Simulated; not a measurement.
Species: sum formula BN₂H₄F (charge 0, singlet). 
Structure (B3LYP-D3(BJ)/def2-TZVP minimum search):
```
B
F 1 1.3555
N 1 1.4116 2 117.61
H 3 1.0033 1 124.27 2 180.00
H 3 1.0042 4 114.36 1 180.00
N 1 1.4116 2 117.61 3 180.00
H 6 1.0033 1 124.27 2 180.00
H 6 1.0042 7 114.36 1 180.00
```


Property: enthalpy of formation at 298 K (from the atomisation energy, B3LYP-D3(BJ)/def2-TZVP harmonic zero-point and thermal terms from the program, and the atoms' enthalpies of formation in the G2/97 table, which holds older values for B and Si; no spin-orbit terms, and no core term in the frozen-core levels), in eV. Cores are frozen in the correlated levels unless marked. Open shells are spin-unrestricted. Spin-orbit coupling is left out. Non-relativistic. The coupled-cluster limit lacks core correlation, which all-electron functionals hold. Basis-set limits of correlation are two-point, X^-3; Hartree-Fock from the larger set.

```csv
level,program,enthalpy of formation at 298 K (eV)
HF/cc-pVTZ,unnamed code,3.32
```

What does CCSD(T)/CBS(cc-pVTZ,cc-pVQZ) give?

-6.18 eV
